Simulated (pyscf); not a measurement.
H₂N–SiH₂–NH₂ + HF → NH₃ + H₂N–SiH₂–F, a four-centre exchange (singlet surface; N–Si, F–H broken, H–N, F–Si formed). Optimised with ωB97X-D3(BJ)/def2-SVP in PySCF. MP2 and CC: frozen core, UHF for open shells. ΔMP2 is the change of the MP2 total energy from the triple- to the quadruple-zeta basis. Energies in kJ/mol from the separated reactants.

Small-basis levels: PySCF, no dispersion term, spherical d functions. AM1 to PM7: differences of heats of formation from MOPAC, which are fitted to 298 K values and so differ in kind from electronic energies by zero-point and thermal terms. GFN2-xTB: tblite. Cost: rough CPU time at the saddle relative to B3LYP/6-31G*, from one job on a shared machine.

| level | barrier | reaction energy | cost |
|---|---|---|---|
| HF/3-21G | -6.4 | -112.5 | 0.05 |
| PBE/6-31G* | -33.7 | -134.3 | 1 |
| B3LYP/3-21G | ? | -133.0 | 0.6 |
| B3LYP/LANL2DZ | -14.1 | -64.3 | 0.7 |
| B3LYP/6-311+G** | ? | -85.3 | 2 |
| B3LYP/def2-SVP | 3.2 | -108.3 | 1 |
| GFN2-xTB | 6.0 | -130.0 | – |
| AM1 | 268.9 | -45.6 | – |
| PM7 | 125.8 | -117.7 | – |
| CCSD(T)/def2-TZVPP + ΔMP2(QZVPP) | ? | -93.2 | – |

Fill in the missing entries.


- B3LYP/3-21G, barrier: -83.5
- B3LYP/6-311+G**, barrier: 34.3
- CCSD(T)/def2-TZVPP + ΔMP2(QZVPP), barrier: 36.6

Against the last row the barrier runs from -120.1 (B3LYP/3-21G) to +232.2 kJ/mol (AM1); B3LYP/6-311+G** happens to lie closest here (2.3 kJ/mol apart). At HF/3-21G, PBE/6-31G*, B3LYP/3-21G, B3LYP/LANL2DZ this geometry lies under one side, so the entry may be no barrier of that level: it is a single point on another level's saddle. CCSD(T)/def2-TZVPP + ΔMP2(QZVPP) has limits of its own. On the reactant side the descent ends in a bound adduct, 43.6 kJ/mol under the separated species and 65.5 kJ/mol under the saddle at ωB97X-D3(BJ)/def2-TZVP. On the product side the descent ends in an adduct with a N–Si contact, 52.0 kJ/mol over the separated species and 65.0 kJ/mol under the saddle at ωB97X-D3(BJ)/def2-TZVP. What is counted as broken (N–Si) persists as a longer contact in the product adduct; parting that adduct is a step of its own. At ωB97X-D3(BJ)/def2-TZVP the barrier from the zero used here is 21.8 kJ/mol. One saddle was located; it need not be the lowest between these sides. The CCSD(T) − MP2 part came from the unnamed code, without density fitting, on the same reference.
